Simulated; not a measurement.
Chalcopyrite AgGaS₂, treated with PBE0 (PAW).

Run with plane-wave cutoff 520 eV, 6×6×6 k mesh, Fermi–Dirac smearing 0.01 eV, no spin polarisation, scalar-relativistic PAW data made under PBE.

Starting structure:

```xyz
8
Lattice="-2.8800 2.8800 5.1500 2.8800 -2.8800 5.1500 2.8800 2.8800 -5.1500" Properties=species:S:1:pos:R:3 pbc="T T T"
Ga     0.0000     0.0000     5.1500
Ga     2.8800     0.0000     2.5750
Ag     0.0000     0.0000     0.0000
Ag     0.0000     2.8800     2.5750
S      1.2096     1.4400     6.4375
S      1.4400    -1.2096     3.8625
S      1.6704     1.4400     1.2875
S      1.4400     4.0896    -1.2875
```

Into what structure does the relaxation of cell and atoms lead at this level, with the symmetry of the start kept?

The volume grows by 1.7 %; final space group I-42d.
```xyz
8
Lattice="-2.8839 2.8839 5.2238 2.8839 -2.8839 5.2238 2.8839 2.8839 -5.2238" Properties=species:S:1:pos:R:3 pbc="T T T"
Ga     0.0000     0.0000     5.2238
Ga     2.8839     0.0000     2.6119
Ag     0.0000     0.0000     0.0000
Ag     0.0000     2.8839     2.6119
S      1.2058     1.4419     6.5298
S      1.4419    -1.2058     3.9179
S      1.6781     1.4419     1.3060
S      1.4419     4.0897    -1.3060
```
